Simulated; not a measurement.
**Relaxing CsB₂**

These are results of an electronic-structure code, DFT PBE, scalar-relativistic, plane waves, PAW, not measurements. Cutoff 420 eV, Γ-centred k mesh, Gaussian smearing, no spin polarisation in the final step.

CsB₂ was placed on the fluorite structure type (Fm-3m, No. 225), with Cs in place of Ca, B in place of F, at a guessed volume.

```xyz
3
Lattice="0.0000 3.0577 3.0577 3.0577 0.0000 3.0577 3.0577 3.0577 0.0000" Properties=species:S:1:pos:R:3 pbc="T T T"
Cs    0.0000    0.0000    0.0000
B     1.5288    1.5288    1.5288
B     4.5865    4.5865    4.5865
```

Cell and atoms relax at zero pressure; the relaxation can't lower the symmetry of the start. After a coarse first stage the cell is made exact in the group found at 0.06 Å.

The zero of energy is the elements' standard structures at the same level; no fitted shifts are applied.

(1) Which crystal results?

(2) What are its volume, energy, density and gap?

## Answers

(1) It keeps Fm-3m (No. 225). The result has the fluorite structure. Conventional cell: a = 7.093 Å. Cs has 8 B at 3.07 Å; around B lie 4 Cs at 3.07 Å and 6 B at 3.55 Å.

```xyz
3
Lattice="0.0000 3.5467 3.5467 3.5467 0.0000 3.5467 3.5467 3.5467 0.0000" Properties=species:S:1:pos:R:3 pbc="T T T"
Cs    0.0000    0.0000    0.0000
B     1.7733    1.7733    1.7733
B     5.3200    5.3200    5.3200
```

(2) The volume per atom is 29.74 Å³ and the density is 2.88 g/cm³. The energy over the elements is 3.13 eV/atom. The gap on the 12×12×12 mesh is 0 eV (a metal).

The final run used a 12×12×12 mesh on its 3-atom cell and 0.10 eV smearing. For metals, differences of a few meV/atom aren't resolved. Symmetry constrained the relaxation, so the result can be a saddle point.

Cost: 3 runs of about 0.5 core-minutes in all, on Arm Neoverse V1 (shared hosts).